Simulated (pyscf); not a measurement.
One insertion on the singlet surface with elements of a group swapped. ωB97M-D3(BJ)/def2-TZVP, kJ/mol, from the separated reactants. Optimised with ωB97X-D3(BJ)/def2-SVP in PySCF.

```csv
step,barrier,reaction energy,imaginary mode (i cm⁻¹)
Cl–Si(Cl)(Cl)–Cl + SiH₂ [singlet] -> Cl–SiH₂–Si(Cl)(Cl)–Cl,…,…,139
Cl–Ge(Cl)(Cl)–Cl + GeH₂ [singlet] -> Cl–GeH₂–Ge(Cl)(Cl)–Cl,-3.0,-195.4,87
```

Task: Complete the blanks.

Result: 
- Cl–Si(Cl)(Cl)–Cl + SiH₂ [singlet] -> Cl–SiH₂–Si(Cl)(Cl)–Cl, barrier: -6.6
- Cl–Si(Cl)(Cl)–Cl + SiH₂ [singlet] -> Cl–SiH₂–Si(Cl)(Cl)–Cl, reaction energy: -225.4

Row 1: On the reactant side the descent ends in a bound adduct, 40.6 kJ/mol under the separated species and 10.1 kJ/mol under the saddle at ωB97X-D3(BJ)/def2-TZVP. Row 2: On the reactant side the descent ends in a bound adduct, 38.5 kJ/mol under the separated species and 9.5 kJ/mol under the saddle at ωB97X-D3(BJ)/def2-TZVP. Each row is the saddle that its search found. Elements up to Kr have no core potential and no relativistic terms here.
